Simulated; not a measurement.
Input:

Input:
```yaml
crystal:
  periodic: [false, false, false]
  atoms:
    - {symbol: O, position_ang: [-1.08887154, -0.44118669, -0.01223018]}
    - {symbol: C, position_ang: [-0.05027312, 0.20044672, 0.00177486]}
    - {symbol: O, position_ang: [1.16824354, 0.12471821, 0.00942801]}
    - {symbol: H, position_ang: [-0.33333734, 1.32906756, 0.01176824]}
basis:
  gaussian:
    orbitals: 6-31G*
magnetization: {spin_polarized: true, initial_magnetization: 1}
correlation: {method: ccsd_t, electrons: outside_noble_gas}
```

Problem. Predict the final energy of this formyloxyl radical, HCO₂ (C2v, ²A₁ state).

Solution. -188.59343 Eh (CCSD(T)/6-31G*). The reference is the symmetric UHF determinant (-188.08022 Eh), a saddle point with respect to orbital rotations. A lower UHF minimum exists (-188.09935 Eh), but it gives a slightly higher CCSD energy and a much larger T1 diagnostic (0.090 against 0.024). The last digits depend on this choice of reference, and the run warns that the amplitudes may be one of several solutions.
